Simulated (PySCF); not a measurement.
Choosing a molecule for a target property.

Species are written as SMILES; each is one conformer at its optimised geometry, gas phase, non-relativistic unless stated. Electronic properties by PySCF.

Dipoles, sizes and rotational constants follow the conformer. The torsions of the flexible species, by atom-mapped SMILES:
- `[NH2:1][CH2:2][SiH2:3][NH:4][SiH3:5]`: N1–C2–Si3–N4 -43°, C2–Si3–N4–Si5 -170°, H–N1–C2–Si3 -73°, H–N1–C2–Si3 169°

Problem. Wanted: electronic spatial extent ⟨r²⟩ about the centre of nuclear charge between 500 bohr² and 940 bohr² (PBE0/def2-SVPD) and dipole moment below 4 D (PBE0/def2-SVPD), at PBE0-D3(BJ)/def2-SVP geometries. Which candidate meets both?
A. `NC[SiH2]N[SiH3]`
B. `c1cnccn1`
C. `[CH3][GeH]([CH3])[CH3]`
D. `[CH3][Ge]([CH3])([C]#N)[CH3]`

Solution. C. Computed values:
| species | electronic spatial extent ⟨r²⟩ about the centre of nuclear charge | dipole moment |
| --- | --- | --- |
| c1cnccn1 | 410 bohr² | 0.00 D |
| [CH3][GeH]([CH3])[CH3] | 538 bohr² | 0.51 D |
| [CH3][Ge]([CH3])([C]#N)[CH3] | 875 bohr² | 4.68 D |
| NC[SiH2]N[SiH3] | 1014 bohr² | 2.60 D |

Problem. Wanted: lowest triplet excitation (Tamm–Dancoff) between 5.8 eV and 7 eV (TDA PBE0/def2-SVPD) and static isotropic polarisability below 90 au (PBE0/def2-SVPD), at PBE0-D3(BJ)/def2-SVP geometries. Which candidate meets both?
A. `[CH3][Ge]([CH3])([CH3])[C]#N`
B. `C=[CH][Ge]([O]C)([O]C)[O]C`
C. `[H][Ge]([CH3])([CH3])[CH3]`
D. `C1=CN=CC=N1`
E. `NC[SiH2]N[SiH3]`

Solution. A. Computed values:
```
                     species  lowest triplet excitation (Tamm–Dancoff)  static isotropic polarisability
                 C1=CN=CC=N1                                   3.24 eV                          56.9 au
  C=[CH][Ge]([O]C)([O]C)[O]C                                   4.21 eV                         100.6 au
             NC[SiH2]N[SiH3]                                   5.67 eV                          85.2 au
[CH3][Ge]([CH3])([CH3])[C]#N                                   5.89 eV                          80.9 au
  [H][Ge]([CH3])([CH3])[CH3]                                   7.57 eV                          69.9 au
```

Problem. Wanted: HOMO energy between -7.6 eV and -7.2 eV (PBE0/def2-SVPD) and HOMO–LUMO gap below 8 eV (PBE0/def2-SVPD), at PBE0-D3(BJ)/def2-SVP geometries. Which candidate meets both?
A. `[CH3][Ge]([CH3])([CH3])[C]#N`
B. `NC[SiH2]N[SiH3]`
C. `[H][Ge]([CH3])([CH3])[CH3]`
D. `C=[CH][Ge]([O]C)([O]C)[O]C`
E. `C1=CN=CC=N1`

Solution. E. Computed values:
```csv
species,HOMO energy,HOMO–LUMO gap
[CH3][Ge]([CH3])([CH3])[C]#N,-8.86 eV,8.99 eV
[H][Ge]([CH3])([CH3])[CH3],-8.33 eV,8.88 eV
C=[CH][Ge]([O]C)([O]C)[O]C,-7.84 eV,7.07 eV
C1=CN=CC=N1,-7.33 eV,5.71 eV
NC[SiH2]N[SiH3],-7.05 eV,7.25 eV
```

Cost: 5 timed runs behind this (TDDFT PBE0/def2-SVPD; inputs of 10 to 21 atoms) took 39 s to 3 min of wall time each (median 62 s), on 1 to 2 threads of various Arm Neoverse and Intel Xeon processors (where recorded). Some hosts were shared with other jobs, which can slow a run.
